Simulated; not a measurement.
## Reading a saddle point

A first-order saddle point of C$_{2}$H$_{5}$ClF (charge -1), singlet, PBE0-D4/def2-TZVPD, with one imaginary mode of 420i cm⁻¹:

```xyz
9
angstrom
F -1.1053 -1.7715 0.5580
C -0.0493 0.0094 0.6094
C 0.1090 0.0520 -0.8735
Cl 0.9908 1.8320 1.1556
H 0.5953 -0.6113 1.2015
H -0.9707 0.3257 1.0603
H 1.1638 0.0330 -1.1540
H -0.3350 0.9593 -1.2874
H -0.3988 -0.8286 -1.2700
```

Program: an electronic-structure code. Basis: def2-TZVPPD and def2-QZVPPD. Cores are frozen in the correlated methods. Extrapolation: Hartree–Fock as exp(−7.88 √X), correlation as X^−2.97.

Which contacts change along the imaginary mode, and what lies on either side? (A judgement: the text doesn't fix the answer.)

Computed: The step is [C₂H₅F ([CH3][CH2][F]) + Cl]⁻ → [C₂H₅Cl ([CH3][CH2][Cl]) + F]⁻, with the molecules in contact on both sides. Shortening one way: C2–Cl4; lengthening the same way: F1–C2.
```json
{"pair": "C2–Cl4", "one side (Å)": "3.46", "saddle (Å)": "2.17", "other side (Å)": "1.85"}
{"pair": "F1–C2", "one side (Å)": "1.41", "saddle (Å)": "2.07", "other side (Å)": "3.27"}
```

Which side is lower, and how far does the saddle lie above each? (Judge from chemistry; the value comes from the calculation.)

By the calculation: The side with F1–C2 short is lower by 114.2 kJ/mol; the saddle lies 137.8 kJ/mol above it and 23.6 kJ/mol above the other (CCSD(T) at an estimated basis limit (MP2 extrapolated from triple and quadruple zeta, plus CCSD(T) − MP2 in triple zeta); electronic energies).

The T1 diagnostic stays at or below 0.018.

Labels in which every atom is bracketed show which atoms are joined, not bond orders.

For scale, one of the runs: CCSD(T)/def2-TZVPPD, 250 basis functions, launched by `dft run in.yaml --threads 4 --pin off --events-out ev --progress --plain --max-ram 9574MiB`. Hardware: 4 CPU threads of a Oxide Virtual Turin-like, shared host. Wall time 79 s; peak host memory 5.4 GiB.
